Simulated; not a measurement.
**Molecular dynamics of CCl2**

The input (input.yaml):

```yaml
crystal:
  periodic: [false, false, false]
  atoms:
    - { symbol: Cl, position_ang: [1.242961, -0.330579, 0.647571] }
    - { symbol: C, position_ang: [-0.23305, -0.588773, -0.191002] }
    - { symbol: Cl, position_ang: [-1.009911, 0.919352, -0.456569] }
basis:
  gaussian: { orbitals: def2-SVPD }
hamiltonian:
  xc: pbe0
  dispersion: d4
md:
  timestep: 1.0
  n_steps: 300
  ensemble: nvt_langevin
  temperature: 300.0
  initial_velocities: maxwell_boltzmann
  seed: 604474
  friction: 0.02
scf:
  lower_state_search: "off"
```

Command:

```bash
$ dft run input.yaml --threads 1 --pin off --max-ram 2048MiB --backend cpu --events-out ev --progress --plain --runs-dir out
```

It starts from a relaxed structure.

Output, in part (one step line in 6, the closing report, with atoms numbered from 0):

```
md step     0: t =     0.00 fs  T =   200.0 K  F+E_penalty+E_count = -26061.35670522 eV  E_kin = 0.077556 eV  (14 SCF iters)
md step     6: t =     6.00 fs  T =   157.5 K  F+E_penalty+E_count = -26061.32312528 eV  E_kin = 0.061086 eV  (22 SCF iters)
md step    12: t =    12.00 fs  T =   117.9 K  F+E_penalty+E_count = -26061.29412178 eV  E_kin = 0.045705 eV  (15 SCF iters)
md step    18: t =    18.00 fs  T =   297.4 K  F+E_penalty+E_count = -26061.31965293 eV  E_kin = 0.115310 eV  (22 SCF iters)
md step    24: t =    24.00 fs  T =   282.8 K  F+E_penalty+E_count = -26061.30132846 eV  E_kin = 0.109670 eV  (22 SCF iters)
md step    30: t =    30.00 fs  T =   157.9 K  F+E_penalty+E_count = -26061.24443015 eV  E_kin = 0.061228 eV  (22 SCF iters)
md step    36: t =    36.00 fs  T =   392.6 K  F+E_penalty+E_count = -26061.29092642 eV  E_kin = 0.152251 eV  (22 SCF iters)
md step    42: t =    42.00 fs  T =   542.7 K  F+E_penalty+E_count = -26061.35313921 eV  E_kin = 0.210452 eV  (21 SCF iters)
md step    48: t =    48.00 fs  T =   392.5 K  F+E_penalty+E_count = -26061.28846096 eV  E_kin = 0.152208 eV  (22 SCF iters)
md step    54: t =    54.00 fs  T =   331.8 K  F+E_penalty+E_count = -26061.27013580 eV  E_kin = 0.128681 eV  (23 SCF iters)
md step    60: t =    60.00 fs  T =   280.6 K  F+E_penalty+E_count = -26061.27950958 eV  E_kin = 0.108799 eV  (22 SCF iters)
md step    66: t =    66.00 fs  T =   193.7 K  F+E_penalty+E_count = -26061.26351714 eV  E_kin = 0.075130 eV  (22 SCF iters)
md step    72: t =    72.00 fs  T =   137.7 K  F+E_penalty+E_count = -26061.23669147 eV  E_kin = 0.053396 eV  (22 SCF iters)
md step    78: t =    78.00 fs  T =   130.4 K  F+E_penalty+E_count = -26061.23767735 eV  E_kin = 0.050549 eV  (15 SCF iters)
md step    84: t =    84.00 fs  T =   221.1 K  F+E_penalty+E_count = -26061.26689653 eV  E_kin = 0.085725 eV  (22 SCF iters)
md step    90: t =    90.00 fs  T =   336.4 K  F+E_penalty+E_count = -26061.29835112 eV  E_kin = 0.130468 eV  (22 SCF iters)
md step    96: t =    96.00 fs  T =   662.8 K  F+E_penalty+E_count = -26061.33202987 eV  E_kin = 0.257005 eV  (22 SCF iters)
md step   102: t =   102.00 fs  T =   493.8 K  F+E_penalty+E_count = -26061.33996403 eV  E_kin = 0.191466 eV  (22 SCF iters)
md step   108: t =   108.00 fs  T =   254.1 K  F+E_penalty+E_count = -26061.32305300 eV  E_kin = 0.098528 eV  (15 SCF iters)
md step   114: t =   114.00 fs  T =   156.5 K  F+E_penalty+E_count = -26061.29141434 eV  E_kin = 0.060680 eV  (22 SCF iters)
md step   120: t =   120.00 fs  T =    90.3 K  F+E_penalty+E_count = -26061.25063994 eV  E_kin = 0.035028 eV  (14 SCF iters)
md step   126: t =   126.00 fs  T =    88.9 K  F+E_penalty+E_count = -26061.25464079 eV  E_kin = 0.034461 eV  (16 SCF iters)
md step   132: t =   132.00 fs  T =   307.7 K  F+E_penalty+E_count = -26061.29773335 eV  E_kin = 0.119331 eV  (22 SCF iters)
md step   138: t =   138.00 fs  T =   527.3 K  F+E_penalty+E_count = -26061.34295151 eV  E_kin = 0.204487 eV  (21 SCF iters)
md step   144: t =   144.00 fs  T =   555.5 K  F+E_penalty+E_count = -26061.35322629 eV  E_kin = 0.215419 eV  (22 SCF iters)
md step   150: t =   150.00 fs  T =   385.0 K  F+E_penalty+E_count = -26061.32711625 eV  E_kin = 0.149279 eV  (22 SCF iters)
md step   156: t =   156.00 fs  T =   438.4 K  F+E_penalty+E_count = -26061.30053645 eV  E_kin = 0.170020 eV  (16 SCF iters)
md step   162: t =   162.00 fs  T =   440.7 K  F+E_penalty+E_count = -26061.27515597 eV  E_kin = 0.170891 eV  (22 SCF iters)
md step   168: t =   168.00 fs  T =   317.8 K  F+E_penalty+E_count = -26061.22780726 eV  E_kin = 0.123253 eV  (22 SCF iters)
md step   174: t =   174.00 fs  T =   345.7 K  F+E_penalty+E_count = -26061.22203324 eV  E_kin = 0.134042 eV  (15 SCF iters)
md step   180: t =   180.00 fs  T =   609.6 K  F+E_penalty+E_count = -26061.27597150 eV  E_kin = 0.236389 eV  (22 SCF iters)
md step   186: t =   186.00 fs  T =   561.4 K  F+E_penalty+E_count = -26061.32049789 eV  E_kin = 0.217717 eV  (22 SCF iters)
md step   192: t =   192.00 fs  T =   551.7 K  F+E_penalty+E_count = -26061.33217782 eV  E_kin = 0.213954 eV  (16 SCF iters)
md step   198: t =   198.00 fs  T =   403.1 K  F+E_penalty+E_count = -26061.33477816 eV  E_kin = 0.156298 eV  (16 SCF iters)
md step   204: t =   204.00 fs  T =   313.4 K  F+E_penalty+E_count = -26061.33283221 eV  E_kin = 0.121532 eV  (22 SCF iters)
md step   210: t =   210.00 fs  T =   418.0 K  F+E_penalty+E_count = -26061.34090225 eV  E_kin = 0.162083 eV  (22 SCF iters)
md step   216: t =   216.00 fs  T =   360.0 K  F+E_penalty+E_count = -26061.32320170 eV  E_kin = 0.139593 eV  (22 SCF iters)
md step   222: t =   222.00 fs  T =   276.2 K  F+E_penalty+E_count = -26061.29231028 eV  E_kin = 0.107103 eV  (16 SCF iters)
md step   228: t =   228.00 fs  T =   435.8 K  F+E_penalty+E_count = -26061.29156929 eV  E_kin = 0.168981 eV  (16 SCF iters)
md step   234: t =   234.00 fs  T =   626.1 K  F+E_penalty+E_count = -26061.33882197 eV  E_kin = 0.242799 eV  (22 SCF iters)
md step   240: t =   240.00 fs  T =   531.6 K  F+E_penalty+E_count = -26061.32814226 eV  E_kin = 0.206128 eV  (22 SCF iters)
md step   246: t =   246.00 fs  T =   383.6 K  F+E_penalty+E_count = -26061.30238795 eV  E_kin = 0.148751 eV  (15 SCF iters)
md step   252: t =   252.00 fs  T =   440.9 K  F+E_penalty+E_count = -26061.32838374 eV  E_kin = 0.170980 eV  (22 SCF iters)
md step   258: t =   258.00 fs  T =   349.7 K  F+E_penalty+E_count = -26061.34445751 eV  E_kin = 0.135611 eV  (22 SCF iters)
md step   264: t =   264.00 fs  T =   255.0 K  F+E_penalty+E_count = -26061.31959430 eV  E_kin = 0.098870 eV  (23 SCF iters)
md step   270: t =   270.00 fs  T =   173.0 K  F+E_penalty+E_count = -26061.30733415 eV  E_kin = 0.067074 eV  (15 SCF iters)
md step   276: t =   276.00 fs  T =   293.4 K  F+E_penalty+E_count = -26061.33490511 eV  E_kin = 0.113789 eV  (22 SCF iters)
md step   282: t =   282.00 fs  T =   343.1 K  F+E_penalty+E_count = -26061.32990729 eV  E_kin = 0.133039 eV  (22 SCF iters)
md step   288: t =   288.00 fs  T =   398.0 K  F+E_penalty+E_count = -26061.32472885 eV  E_kin = 0.154331 eV  (15 SCF iters)
md step   294: t =   294.00 fs  T =   398.2 K  F+E_penalty+E_count = -26061.35089076 eV  E_kin = 0.154412 eV  (22 SCF iters)
md step   300: t =   300.00 fs  T =   238.9 K  F+E_penalty+E_count = -26061.34458110 eV  E_kin = 0.092630 eV  (22 SCF iters)
Total energy: -26061.34461464 eV, -957.7367495741 hartree
Atom 0 at     0.584310    -1.069396     0.817639 Å, force     0.103089     0.104350     0.002609 eV/Å
Atom 1 at    -0.989018    -0.965135     0.168532 Å, force    -0.299635     0.406242    -0.262361 eV/Å
Atom 2 at    -1.259166     0.626652    -0.508062 Å, force     0.196546    -0.510591     0.259752 eV/Å
Dipole moment:     0.191460     0.139593     0.024310 e Å
```

All steps were run. The mean temperature of the second half is 30 % above the set value. A run of 0.3 ps of so small a system gives no equilibrium averages.

The same pairs are bonded in the first frame and the last. Pairs count as bonded within 1.25 times the sum of covalent radii (0.12 Å more for H–H).

Last frame:

```xyz
3
Properties=species:S:1:pos:R:3
Cl 0.584 -1.069 0.818
C -0.989 -0.965 0.169
Cl -1.259 0.627 -0.508
```

Run time: 5.9 min on 1 thread of Arm Neoverse V1, with other jobs on the host, peak memory 0.12 GiB.
